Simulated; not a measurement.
# CH2NO (SMILES C=N[O]) at ROBLYP-D3(BJ)/cc-pVDZ (start density atoms)

What is the vertical doublet–quartet gap of CH2NO at ROBLYP-D3(BJ)/cc-pVDZ (start density atoms)? 

The results are computed with an electronic-structure code.

6 further runs of the same task are left out: 2 for a known fault of the program, 1 that didn't finish, 3 set aside as unsound or not needed. Runs told in other sessions of the task aren't counted.

### 1 Starting point

The species is CH2NO (5 atoms), meant as a doublet with charge 0. SMILES: `C=N[O]`. Geometry: relaxed at GFN2-xTB.

Bond lengths: C1–N2 1.249 Å, N2–O3 1.213 Å, C1–H4 1.088 Å, C1–H5 1.076 Å. Angles: C1–N2–O3 141.9°, N2–C1–H4 123.2°, N2–C1–H5 118.4°, H4–C1–H5 118.4°.

### 2 Energy and forces at ROBLYP-D3(BJ)/cc-pVDZ (start density atoms)

The input, job.yaml:

```yaml
crystal:
  periodic: [false, false, false]
  atoms:
    - {symbol: C, position_ang: [-0.360350, 0.293030, -0.157290]}
    - {symbol: N, position_ang: [0.651970, -0.149800, 0.425370]}
    - {symbol: O, position_ang: [1.319840, -1.154690, 0.548480]}
    - {symbol: H, position_ang: [-0.973290, -0.307680, -0.826120]}
    - {symbol: H, position_ang: [-0.638170, 1.319140, 0.009570]}
basis:
  gaussian:
    orbitals: cc-pVDZ
    final_grid: {core_spheres: 12, valence_spheres: 10, degree: 35}
magnetization:
  spin_polarized: false
  initial_magnetization: 1
hamiltonian:
  xc: {name: BLYP}
  dispersion: d3bj
  pseudopotentials: {relativity: none}
scf:
  omitted_lower_state_checks: [atomic_configurations]
output: {forces: true, orbitals: {seedname: orbitals}}
```

Command:

```
$ dft run job.yaml --threads 1 --pin off --max-ram 2610MiB --events-out events.jsonl --progress --plain --runs-dir runs
```

The program printed:

```text
Warning: RAYON_NUM_THREADS=1 ignored (pool sized by the plan → 1); use --threads N
Functional definition: BLYP
  name "BLYP"
  parameter beta = 0.0042
  parameter a = 0.04918
  parameter b = 0.132
  parameter c = 0.2533
  parameter d = 0.349
  exchange = b88_x(beta = beta)
  correlation = lyp_c(a = a, b = b, c = c, d = d)
629 factors; their error is unknown
mean field evaluation 1: about -4599.2868 eV, gradient 3.9e1 eV
mean field evaluation 2: about -4595.8683 eV, gradient 5.0e1 eV
mean field evaluation 4: about -4602.9232 eV, gradient 6.8e0 eV
mean field evaluation 8: about -4602.9890 eV, gradient 1.6e-1 eV
mean field evaluation 16: about -4599.2589 eV, gradient 3.9e1 eV
mean field -4602.98905947 eV, -169.1567279177 hartree, gradient 4.2e-5 eV, S^2 0.750000; 0 other end points of the search recorded, 0 dependent functions left out
the calculation of the forces begins
reference -4602.98924312 eV, -169.1567346665 hartree; 12, 11 occupied and 40, 41 virtual orbitals, 629 factors
Total energy: -4603.10555051 eV, -169.1610088842 hartree
Atom 0 at    -0.360350     0.293030    -0.157290 Å, force    -2.033519     0.668379    -1.251293 eV/Å
Atom 1 at     0.651970    -0.149800     0.425370 Å, force     1.877240     0.326239     1.487735 eV/Å
Atom 2 at     1.319840    -1.154690     0.548480 Å, force     0.610689    -1.264755    -0.005200 eV/Å
Atom 3 at    -0.973290    -0.307680    -0.826120 Å, force    -0.297161    -0.511955    -0.405046 eV/Å
Atom 4 at    -0.638170     1.319140     0.009570 Å, force    -0.157249     0.782092     0.173804 eV/Å
Dipole moment:    -0.284206     0.214733    -0.130789 e Å
```

Wall time 1.1 s (1 thread of Arm Neoverse V2, shared host).

### 3 The quartet, same level

Changes to job.yaml since step 2:

```diff
@@ -14,3 +14,3 @@
   spin_polarized: false
-  initial_magnetization: 1
+  initial_magnetization: 3
 hamiltonian:
```

Command:

```
$ dft run job.yaml --threads 1 --pin off --max-ram 2610MiB --events-out events.jsonl --progress --plain --runs-dir runs
```

The program printed (excerpt; [...] marks lines left out):

```text
Warning: RAYON_NUM_THREADS=1 ignored (pool sized by the plan → 1); use --threads N
[... 2 set-up lines as earlier in the session ...]
[...]
629 factors; their error is unknown
[...]
mean field -4598.72537249 eV, -169.0000403110 hartree, gradient 2.5e-5 eV, S^2 3.750000; 0 other end points of the search recorded, 0 dependent functions left out
[...]
reference -4598.72556073 eV, -169.0000472288 hartree; 13, 10 occupied and 39, 42 virtual orbitals, 629 factors
Total energy: -4598.84186812 eV, -169.0043214465 hartree
Atom 0 at    -0.360350     0.293030    -0.157290 Å, force    -8.897864     3.153259    -5.393132 eV/Å
Atom 1 at     0.651970    -0.149800     0.425370 Å, force     8.165137    -0.450161     5.858702 eV/Å
Atom 2 at     1.319840    -1.154690     0.548480 Å, force     1.285329    -3.036831    -0.176213 eV/Å
Atom 3 at    -0.973290    -0.307680    -0.826120 Å, force    -0.317720    -0.370480    -0.366304 eV/Å
Atom 4 at    -0.638170     1.319140     0.009570 Å, force    -0.234883     0.704212     0.076948 eV/Å
Dipole moment:    -0.198025     0.138674    -0.095330 e Å
```

Wall time 1.4 s (1 thread of Arm Neoverse V2, shared host).

### 4 What came out

At ROBLYP-D3(BJ)/cc-pVDZ (start density atoms):

| quantity | value |
| --- | --- |
| doublet: total energy | -169.16101 Eh |
| doublet: dipole moment | 1.82 D |
| doublet: dispersion energy | -11.22 kJ/mol |
| doublet: ⟨S²⟩ | 0.750 |
| doublet: largest force on an atom | 2.479 eV/Å |
| quartet: total energy | -169.00432 Eh |
| quartet: dipole moment | 1.25 D |
| quartet: dispersion energy | -11.22 kJ/mol |
| quartet: ⟨S²⟩ | 3.750 |
| quartet: largest force on an atom | 10.872 eV/Å |
| vertical energy of the quartet above the doublet | 4.264 eV |

In words: At this shape the quartet lies 4.26 eV (411 kJ/mol) above the doublet. The largest force (doublet) is 2.48 eV/Å: the shape isn't a stationary point for this species at this level.
